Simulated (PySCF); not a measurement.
Dissociation curve of CHF3, SMILES FC(F)F. The C2–H5 bond (C2 also carries F, F, F; H5 carries nothing else) is pulled apart rigidly from the PBE0/def2-TZVP optimised geometry. Each curve is given relative to its own lowest point near equilibrium.

```json
[
 {"R / Å": "0.87", "A": "54.1", "B": "46.1", "C": "54.8", "D": "54.1"},
 {"R / Å": "0.94", "A": "23.0", "B": "16.9", "C": "22.9", "D": "23.0"},
 {"R / Å": "0.98", "A": "12.2", "B": "7.6", "C": "11.9", "D": "12.2"},
 {"R / Å": "1.02", "A": "5.2", "B": "2.2", "C": "4.9", "D": "5.2"},
 {"R / Å": "1.07", "A": "0.7", "B": "0.0", "C": "0.6", "D": "0.7"},
 {"R / Å": "1.09", "A": "0.0", "B": "0.2", "C": "0.0", "D": "0.0"},
 {"R / Å": "1.14", "A": "0.3", "B": "3.0", "C": "0.7", "D": "0.3"},
 {"R / Å": "1.19", "A": "3.0", "B": "8.3", "C": "4.0", "D": "3.0"},
 {"R / Å": "1.27", "A": "10.8", "B": "20.3", "C": "12.8", "D": "10.8"},
 {"R / Å": "1.36", "A": "22.8", "B": "37.1", "C": "26.1", "D": "22.8"},
 {"R / Å": "1.48", "A": "41.1", "B": "62.0", "C": "46.2", "D": "41.1"},
 {"R / Å": "1.65", "A": "67.9", "B": "98.2", "C": "74.9", "D": "67.9"},
 {"R / Å": "1.80", "A": "90.4", "B": "128.9", "C": "97.9", "D": "90.4"},
 {"R / Å": "1.95", "A": "111.0", "B": "157.8", "C": "117.5", "D": "111.0"},
 {"R / Å": "2.20", "A": "140.7", "B": "200.7", "C": "141.9", "D": "140.7"},
 {"R / Å": "2.43", "A": "161.9", "B": "234.6", "C": "155.8", "D": "163.1"},
 {"R / Å": "2.64", "A": "173.4", "B": "261.2", "C": "162.6", "D": "179.8"},
 {"R / Å": "2.94", "A": "182.2", "B": "292.9", "C": "165.7", "D": "198.6"},
 {"R / Å": "3.31", "A": "—", "B": "323.5", "C": "164.1", "D": "215.2"},
 {"R / Å": "3.78", "A": "—", "B": "351.5", "C": "159.7", "D": "228.3"}
]
```

Energies in mEh.

**Question.** Match the curves with the methods CCSD(T) on RHF/cc-pVDZ, 4 core orbitals frozen in PySCF; restricted Hartree-Fock/LANL2DZ (PySCF); restricted LDA (SVWN5)/6-31G*, spherical d in PySCF; unrestricted LDA (SVWN5)/6-31G*, spherical d in PySCF 2.14.0.

**Answer.** A is UKS-LDA (SVWN5)/6-31G*; B is RHF/LANL2DZ; C is RCCSD(T); D is RKS-LDA (SVWN5)/6-31G*.

A dash means that the run gave no value there, or that the column was ended at a point which the program doubted or which failed a test of continuity chosen for this set; such a test can also cut sound points.

The unrestricted solution behind UKS-LDA (SVWN5)/6-31G* changes between 2.94 and 3.31 Å, which can leave a kink. The unrestricted determinant behind UKS-LDA (SVWN5)/6-31G* is spin-contaminated at 2.43 to 2.94 Å (<S²> up to 0.8, against 0.00 for a pure singlet). The restricted form behind RKS-LDA (SVWN5)/6-31G*, RHF/LANL2DZ keeps the bonding electrons paired and can't separate into open-shell fragments.
